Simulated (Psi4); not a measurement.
# [CH5N2]+ (SMILES NC=[NH2+]), run twice

Aim: the energy in a field of [CH5N2]+ at CCSD(T)/aug-pcseg-0 (Cholesky decomposition, Cholesky for correlation, dipole perturbation λ (added as +λ·μ, a field of −λ) (0, 0, 0.001) a.u.).

The calculation is run with Psi4 1.11.

3 further runs of the same task are left out: 3 set aside as unsound or not needed.

### Step 1. The system as given

[CH5N2]+: 8 atoms, total charge +1, spin state singlet. SMILES: `NC=[NH2+]`. The coordinates come from a GFN2-xTB relaxation. This is one conformer, not always the lowest.

Bond lengths: N1–C2 1.303 Å, C2–N3 1.303 Å, N1–H4 1.014 Å, N1–H5 1.011 Å, C2–H6 1.087 Å, N3–H7 1.011 Å, N3–H8 1.014 Å. Angles: N1–C2–N3 124.5°, N1–C2–H6 117.7°, N3–C2–H6 117.7°, C2–N1–H4 121.8°, C2–N1–H5 121.3°, C2–N3–H7 121.4°, C2–N3–H8 121.8°, H4–N1–H5 116.9°, H7–N3–H8 116.9°.

### Step 2. The input as first written

calc.py reads:

```python
import psi4

psi4.set_memory('1600 MB')
psi4.set_num_threads(1)
psi4.set_output_file('psi4.out', False)

geom = psi4.geometry("""
2 1
N     -0.525660     0.787580    -0.677830
C     -0.032990     0.216180     0.383920
N      0.550180    -0.948450     0.392130
H     -0.483640     0.346750    -1.589780
H     -0.969190     1.694640    -0.628910
H     -0.113990     0.747980     1.328360
H      0.916400    -1.347590     1.245600
H      0.658880    -1.497080    -0.453490
symmetry c1
no_reorient
no_com
""")

options = {'basis': 'aug-pcseg-0', 'scf_type': 'cd', 'freeze_core': True, 'cc_type': 'cd', 'perturb_h': True, 'perturb_with': 'dipole', 'perturb_dipole': [0.0, 0.0, 0.001]}
psi4.set_options(options)

energy_value = psi4.energy("ccsd(t)", molecule=geom)
print(f'ccsd(t) energy: {energy_value:.10f} Eh')
for k, v in sorted(psi4.core.scalar_variables().items()):
    print(f'{k:45s} {v:18.10f}')
```

Started as:

```sh
$ python calc.py
```

psi4.out:

```text
-----------------------------------------------------------------------
                               Psi4 1.11 release

    h
    h
    h

    -----------------------------------------------------------------------

    Memory:     1.5 GiB
    Threads:    1
                ecpint, einsums, f̶o̶r̶t̶e̶, gauxc, gcp, g̶d̶m̶a̶, geometric, g̶p̶u̶_̶d̶f̶c̶c̶,
                i̶n̶t̶e̶g̶r̶a̶t̶o̶r̶x̶x̶, i̶p̶i̶, libefp, m̶d̶i̶, m̶p̶2̶d̶, m̶r̶c̶c̶, ooo,
                o̶p̶e̶n̶f̶e̶r̶m̶i̶o̶n̶p̶s̶i̶4̶, pcmsolver, p̶s̶i̶4̶f̶o̶c̶k̶c̶i̶, p̶s̶i̶x̶a̶s̶,
                p̶y̶e̶i̶n̶s̶u̶m̶s̶, r̶e̶s̶p̶, s̶i̶m̶i̶n̶t̶, s̶n̶s̶m̶p̶2̶,
                v̶2̶r̶d̶m̶_̶c̶a̶s̶s̶c̶f̶
```

Standard output:

```text
Traceback (most recent call last):
  File "calc.py", line 7, in <module>
    geom = psi4.geometry("""
qcelemental.exceptions.ValidationError: Inconsistent or unspecified chg/mult: sys chg: None, frag chg: [2.0], sys mult: None, frag mult: [1]
```

It took 0.81 s on 1 thread of Intel Xeon 6975P-C (Granite Rapids), shared host; peak memory 0.12 GiB.

### Step 3. Diagnosis

The input was rejected.

The log says `qcelemental.exceptions.ValidationError: Inconsistent or unspecified chg/mult: sys chg: None, frag chg: [2.0], sys mult: None, frag mult: [1]`. Cause: charge and multiplicity as typed don't fit the electron count or the species meant. To mend it: charge 1 in place of 2. That is the species meant; for the charge typed, the multiplicity would have to change.

### Step 4. Try two

job.py reads:

```python
import psi4

psi4.set_memory(1600000000)
psi4.set_num_threads(1)
psi4.core.set_output_file('ch5n2.out', False)

mol = psi4.geometry("""
1 1
N     -0.525660     0.787580    -0.677830
C     -0.032990     0.216180     0.383920
N      0.550180    -0.948450     0.392130
H     -0.483640     0.346750    -1.589780
H     -0.969190     1.694640    -0.628910
H     -0.113990     0.747980     1.328360
H      0.916400    -1.347590     1.245600
H      0.658880    -1.497080    -0.453490
symmetry c1
no_reorient
no_com
""")

psi4.set_options({
    'basis': 'aug-pcseg-0',
    'scf_type': 'cd',
    'freeze_core': True,
    'cc_type': 'cd',
    'perturb_h': True,
    'perturb_with': 'dipole',
    'perturb_dipole': [0.0, 0.0, 0.001],
})

result, w = psi4.energy("ccsd(t)", return_wfn=True)
print(f'total energy {result:.8f} hartree = {result * 27.211386:.5f} eV')
```

Started as:

```sh
$ python job.py
```

ch5n2.out:

```text
[...]
  Running in c1 symmetry.
[...]
  Nuclear repulsion =   80.055852406211912
[...]
  Multiplicity = 1
[...]
  Nalpha       = 12
  Nbeta        = 12
[...]
    Number of basis functions: 54
[...]
   @RHF iter   1:  -148.95194477361403    2.28622e-02   7.52133e-03 DIIS/ADIIS
[...]
   @RHF iter  10:  -149.03554979868798   -8.38440e-12   7.74103e-09 DIIS
[...]
    Orbital Energies [Eh]
    ---------------------
    Doubly Occupied:
       1A    -15.848042     2A    -15.847375     3A    -11.616664
       4A     -1.561522     5A     -1.442067     6A     -1.124691
       7A     -1.031776     8A     -0.991665     9A     -0.907584
      10A     -0.840730    11A     -0.815372    12A     -0.656633
[...]
  @RHF Final Energy:  -149.03554979868798
   => Energetics <=
    Nuclear Repulsion Energy =             80.0558524062119119
    One-Electron Energy =                -352.8145579345226679
    Two-Electron Energy =                 123.7231557296228033
    Total Energy =                       -149.0355497986879527
[...]
 Multipole Moments:
 ------------------------------------------------------------------------------------
     Multipole            Electronic (a.u.)      Nuclear  (a.u.)        Total (a.u.)
 ------------------------------------------------------------------------------------
 L = 1.  Multiply by 2.5417464519 to convert [e a0] to [Debye]
 Dipole X            :          0.0229491           -0.0337127           -0.0107636
 Dipole Y            :         -0.1688307            0.2186224            0.0497918
 Dipole Z            :         -0.3286001            0.3881497            0.0595497
 Magnitude           :                                                    0.0783661
[...]
      * MP2 total energy:                  -149.342567324396
[...]
      * CCSD total energy:                 -149.365944891192
[...]
      * CCSD(T) total energy                -149.375922356534
[...]
```

Standard output:

```text
total energy -149.37592236 hartree = -4064.72588 eV
```

It took 2.5 s on 1 thread of Intel Xeon 6975P-C (Granite Rapids), shared host; peak memory 0.19 GiB.

### Step 5. Results

Level: CCSD(T)/aug-pcseg-0 (Cholesky decomposition, Cholesky for correlation, dipole perturbation λ (added as +λ·μ, a field of −λ) (0, 0, 0.001) a.u.).

```
                                   quantity          value
                               total energy  -149.37592 Eh
      HOMO–LUMO gap (Hartree–Fock orbitals)       14.99 eV
correlation energy (3 core orbitals frozen)     -340.4 mEh
                             (T) correction      -9.98 mEh
                              T1 diagnostic          0.016
```

The triples make up 2.9 % of the correlation energy.
